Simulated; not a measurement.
CFOS−: where a starting geometry ends

The starting geometry of this gas-phase singlet was optimised with GFN2-xTB; its bonds are those of `O=[C-]SF`.

```csv
atom,x (Å),y (Å),z (Å)
C,-1.2437,1.1807,-0.2881
F,1.4151,0.0673,1.6256
O,-2.2229,0.5325,0.0061
S,-0.2490,0.1575,1.0020
```

Problem. Predict what it relaxes into with r2SCAN-D4/def2-SVPD.

Solution. It loosens into CO + FS, which stay close as a complex (formulas without charges). Contacts that open: C1–S4 (1.92 → 2.60 Å).

The energy falls by 0.43 eV over 11 steps:

```
step  E − E(last) (eV)
   1             0.434
   2             0.344
   3             0.175
   4             0.055
   5             0.002
   7             0.000
   8             0.000
   9             0.000
  10             0.000
  11             0.000
```

Final geometry (Å):

```yaml
atoms:
  - { symbol: C, position_ang: [-1.5427, 1.2836, -0.4834] }
  - { symbol: F, position_ang: [1.6556, -0.0182, 1.7848] }
  - { symbol: O, position_ang: [-2.4316, 0.6260, -0.1490] }
  - { symbol: S, position_ang: [0.0180, 0.0465, 1.1933] }
```

The end wasn't checked by frequencies. Run with an electronic-structure code, 67 s on 1 thread of AMD EPYC (Zen 3), with other jobs on the host.
